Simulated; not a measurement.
Input file:

```yaml
crystal:
  periodic: [false, false, false]
  atoms:
    - {symbol: O, position_ang: [0.000000, 0.000000, 0.000000]}
    - {symbol: Li, position_ang: [0.000000, 0.000000, 1.681000]}
basis:
  gaussian: {orbitals: cc-pVDZ}
total_charge: 1
magnetization: {spin_polarized: false, initial_magnetization: 3}
correlation: {active_space: {window: {electrons: 4, orbitals: 4}}}
output: {forces: true}
```

```sh
$ dft run in.yaml --threads 1 --pin off --events-out ev --progress --plain --max-ram 2393MiB
```

(1) One thing in this input was set wrong on purpose, beside settings that are merely unusual. What is the gravest fault, and what does the program do?

## Answers

(1) Multiplicity of wrong parity. How the run ends: refused.
```
Error: a molecule whose nuclei and cores have a total charge of 11 cannot have a net charge of 1 together with 3 unpaired electrons
```

Time and hardware: the calculation behind this (2 atoms in its input) lasted 0.03 s of wall time on one thread of AMD EPYC 7B13. The host was shared, so the time is rough. The program was a development build.
